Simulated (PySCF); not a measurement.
# One shape, several levels: singlet CCl2F+

Aim: a comparison of 6 runs (SVWN5/STO-3G, BCCD(T)/STO-3G, CCSDT(Q)/STO-3G, CCSDT/STO-3G, CCSD(T)/STO-3G, FCI/STO-3G) of singlet CCl2F+. 

The calculation is run with PySCF 2.14.0.

2 further runs of the same task are left out: 2 set aside as unsound or not needed.

### Step 1. The system as given

The species is CCl2F+ (4 atoms), meant as a singlet with charge +1. As SMILES of the parent species, `F[C](Cl)Cl`. The coordinates come from a PBE0-D4/def2-TZVP relaxation. That shape belongs to the parent species and isn't relaxed for this state.

Bond lengths: F1–C2 1.320 Å, C2–Cl3 1.708 Å, C2–Cl4 1.708 Å. Angles: F1–C2–Cl3 113.5°, F1–C2–Cl4 113.5°, Cl3–C2–Cl4 117.7°.

### Step 2. A single-point energy at SVWN5/STO-3G (run 1)

Input file mol.xyz:

```xyz
4
CCl2F
F      1.205900    -0.078500     0.647400
C     -0.037200     0.107600     0.242900
Cl    -0.933800    -1.339900     0.108000
Cl    -0.179400     1.250500    -1.018500
```

Input file calc.py:

```python
from pyscf import gto, dft

system = gto.M(
    atom='mol.xyz',
    charge=1,
    basis='sto-3g',
    max_memory=1860,
    verbose=3,
)

calc0 = dft.RKS(system)
calc0.xc = 'svwn'
calc0.grids.level = 5
calc0.conv_tol = 1e-10
calc0.kernel()
if not calc0.converged:
    calc0 = calc0.newton().run(calc0.mo_coeff, calc0.mo_occ)

etot = calc0.e_tot
print('Final energy', etot)
```

Launch:

```bash
OMP_NUM_THREADS=1 python calc.py
```

Log:

```text
converged SCF energy = -1042.02753237084
Final energy -1042.0275323708372
```

It took 2.9 s on 1 thread of Intel Xeon Platinum 8375C at 2.90GHz (Ice Lake), shared host; peak memory 0.15 GiB.

### Step 3. The energy at BCCD(T)/STO-3G (run 2)

mol.xyz is that of step 2.

Input file job.py:

```python
from pyscf import gto, cc
from pyscf.cc.bccd import bccd_kernel_

mol = gto.M(
    atom='mol.xyz',
    spin=0,
    basis='sto-3g',
    verbose=3,
    max_memory=1860,
    charge=1,
)

mf = mol.RHF()
mf.conv_tol = 1e-10
mf.kernel()
if not mf.converged:
    mf = mf.newton().run(mf.mo_coeff, mf.mo_occ)

mycc = cc.CCSD(mf, frozen=12).run()
mycc = bccd_kernel_(mycc, diis=True)
e_t = mycc.ccsd_t()
e_final = mycc.e_tot + e_t
print(f'total energy: {e_final:.8f} hartree')
```

Launch:

```bash
OMP_NUM_THREADS=1 python job.py
```

Log:

```text
converged SCF energy = -1044.22840544618
E(CCSD) = -1044.378313591334  E_corr = -0.1499081451586823
BCCD loop starts.

[... 23 lines left out ...]
CCSD converged
[... 24 lines left out ...]
CCSD converged
[... 22 lines left out ...]
CCSD converged
[... 19 lines left out ...]
CCSD converged
[... 19 lines left out ...]
CCSD converged
[... 3 lines left out ...]
total energy: -1044.38837470 hartree
```

It took 1.4 s on 1 thread of Intel Xeon Platinum 8375C at 2.90GHz (Ice Lake), shared host; peak memory 0.12 GiB.

Run 3 isn't shown in full; the table further down has it.

### Step 4. The energy at CCSDT/STO-3G (run 4)

Input file start.xyz:

```xyz
4

F      1.205900    -0.078500     0.647400
C     -0.037200     0.107600     0.242900
Cl    -0.933800    -1.339900     0.108000
Cl    -0.179400     1.250500    -1.018500
```

Input file run.py:

```python
from pyscf import gto, scf, cc

system = gto.Mole()
system.atom = 'start.xyz'
system.verbose = 3
system.max_memory = 1860
system.charge = 1
system.spin = 0
system.basis = 'sto-3g'
system.build()

myscf = scf.RHF(system)
myscf.conv_tol = 1e-10
myscf.kernel()
if not myscf.converged:
    myscf = myscf.newton().run(myscf.mo_coeff, myscf.mo_occ)

mycc = cc.CCSDT(myscf, frozen=12)
mycc.kernel()
e_tot = mycc.e_tot
print('E = %.10f Eh' % e_tot)
```

Launch:

```bash
OMP_NUM_THREADS=1 python run.py
```

Log:

```text
converged SCF energy = -1044.22840544618
_make_eris_incore_RCCSDT

WARN: A large `blksize` is being used, which may cause large memory consumption
      for storing contraction intermediates. If memory is sufficient, consider using
      `pyscf.cc.rccsdt_highm.RCCSDT` instead.

RCCSDT converged
E(RCCSDT) = -1044.389880726432   E_corr = -0.1614752802573645
E_corr(same-spin) = -0.0334983137061662
E_corr(oppo-spin) = -0.127976966551198
E = -1044.3898807264 Eh
```

It took 2.5 s on 1 thread of Intel Xeon Platinum 8375C at 2.90GHz (Ice Lake), shared host; peak memory 0.11 GiB.

Run 5 isn't shown in full; the table further down has it.

### Step 5. A single-point energy at FCI/STO-3G (run 6)

Input file input.py:

```python
from pyscf import gto, mcscf
from pyscf import fci

mol = gto.M(
    atom='F 1.205900 -0.078500 0.647400; C -0.037200 0.107600 0.242900; Cl -0.933800 -1.339900 0.108000; Cl -0.179400 1.250500 -1.018500',
    charge=1,
    verbose=4,
    max_memory=1860,
    basis='sto-3g',
)

calc0 = mol.RHF()
calc0.conv_tol = 1e-10
calc0.kernel()
if not calc0.converged:
    calc0 = calc0.newton().run(calc0.mo_coeff, calc0.mo_occ)

cas = mcscf.CASCI(calc0, calc0.mo_coeff.shape[-1] - 12, (mol.nelec[0] - 12, mol.nelec[1] - 12))  # full CI above the frozen core
cas.fcisolver = fci.direct_spin0.FCI(mol)  # even spin states alone
cas.kernel()
print('<S^2> = %.4f' % cas.fcisolver.spin_square(cas.ci, cas.ncas, cas.nelecas)[0])
etot = cas.e_tot
print('E(%s) = %.9f' % ('FCI', etot))
```

Launch:

```bash
OMP_NUM_THREADS=1 python input.py
```

Log:

```text
PySCF version 2.14.0

[... 60 lines left out ...]
converged SCF energy = -1044.22840544618
[... 1 line left out ...]
******** <class 'pyscf.mcscf.casci.CASCI'> ********
CAS (12e+12e, 16o), ncore = 12, nvir = 0
natorb = False
canonicalization = True
sorting_mo_energy = False
******** <class 'pyscf.fci.direct_spin0.FCISolver'> ********
max. cycles = 100
conv_tol = 1e-10
davidson only = False
linear dependence = 1e-14
level shift = 0.001
max iter space = 12
nroots = 1
pspace_size = 400
spin = None
Density matrix diagonal elements [1.99512558 1.99177663 1.99516916 1.9753035  1.98605001 1.95079165
 1.95564745 1.96429618 1.96750121 1.98848713 1.98818278 1.98876171
 0.11221973 0.05047439 0.04515297 0.04505991]
CASCI converged
CASCI E = -1044.39014159925  E(CI) = -115.472484196702  S^2 = 0.0000000
<S^2> = 0.0000
E(FCI) = -1044.390141599
```

Wall time 58 s (1 thread of Intel Xeon Platinum 8375C at 2.90GHz (Ice Lake), shared host); peak memory 0.84 GiB.

### Step 6. Overview of the runs

```csv
run,level,integration grid,frozen core orbitals,energy (Eh),HOMO energy (eV),LUMO energy (eV),HOMO–LUMO gap (eV),wall time
1,SVWN5/STO-3G,5,–,-1042.027532,-14.33,-11.57,2.76,2.9 s
2,BCCD(T)/STO-3G,–,12,-1044.388375,–,–,–,1.4 s
3,CCSDT(Q)/STO-3G,–,12,-1044.390372,-19.62,-6.93,12.69,7.2 s
4,CCSDT/STO-3G,–,12,-1044.389881,-19.62,-6.93,12.69,2.5 s
5,CCSD(T)/STO-3G,–,12,-1044.388313,-19.62,-6.93,12.69,0.99 s
6,FCI/STO-3G,–,12,-1044.390142,-19.62,-6.93,12.69,58 s
```

### Step 7. Outcome

| quantity | value |
| --- | --- |
| run 6: total energy | -1044.39014 Eh |
| run 6: HOMO energy (Hartree–Fock orbitals) | -19.62 eV |
| run 6: LUMO energy (Hartree–Fock orbitals) | -6.93 eV |
| run 6: HOMO–LUMO gap (Hartree–Fock orbitals) | 12.69 eV |
| run 6: correlation energy (12 core orbitals frozen) | -161.7 mEh |

**Reading.** Against full CI in this basis: BCCD(T) +1.8 mEh; CCSDT(Q) -0.2 mEh; CCSDT +0.3 mEh; CCSD(T) +1.8 mEh. In runs 1, 2, 3, 4, 5, 6 the basis is minimal, so the values are rough. All runs together took 73 s, the longest 58 s.
